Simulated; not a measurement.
**What a trial cell of CdFe3 relaxes into**

The calculation used an electronic-structure code, DFT PBE, scalar-relativistic, plane waves, PAW. Cutoff 420 eV, Γ-centred k mesh, Gaussian smearing, collinear spin, first started from parallel moments.

This is the end of a relaxation of cell and atoms.

```
Cd Fe
1.0
     4.81135    0.00000    0.00000
     0.00000    4.81135    0.00000
     0.00000    0.00000    4.81135
Cd Fe
2 6
Direct
  0.00000 0.00000 0.00000
  0.50000 0.50000 0.50000
  0.00000 0.50000 0.25000
  0.00000 0.50000 0.75000
  0.25000 0.00000 0.50000
  0.75000 0.00000 0.50000
  0.50000 0.75000 0.00000
  0.50000 0.25000 0.00000
```

Formation energies are uncorrected and refer to the elements' standard structures at the same level.

Task: What space group does it have?

Result: Pm-3n (No. 223). Conventional cell: a = 4.811 Å. Around Cd lie 12 Fe at 2.69 Å; Fe is coordinated by 2 Fe at 2.41 Å, 4 Cd at 2.69 Å and 8 Fe at 2.95 Å.

Task: How far does it lie from the elements in energy?

Result: 0.37 eV/atom.

Task: Is it a metal?

Result: Yes, bands cross the Fermi level on the 8×8×8 mesh.

Task: What net moment does it keep?

Result: 1.84 μB per atom, with site moments up to 2.55 μB.

The final run used a 8×8×8 mesh on its 8-atom cell and 0.10 eV smearing. The k mesh leaves about 4 meV/atom of noise in metals. The cell came from a trial start, so CdFe3 may not exist in this structure.

Cost: 5 timed runs behind this took 11 s to 4.6 min of wall time each (median 25 s), on one thread of Arm Neoverse V1 (where recorded). For example: PBE single point, 25 s; PBE cell relaxation (2 runs), 70 s to 4.6 min each. This isn't a like-for-like benchmark. Some hosts were shared, so the times are rough. The program was a development build.
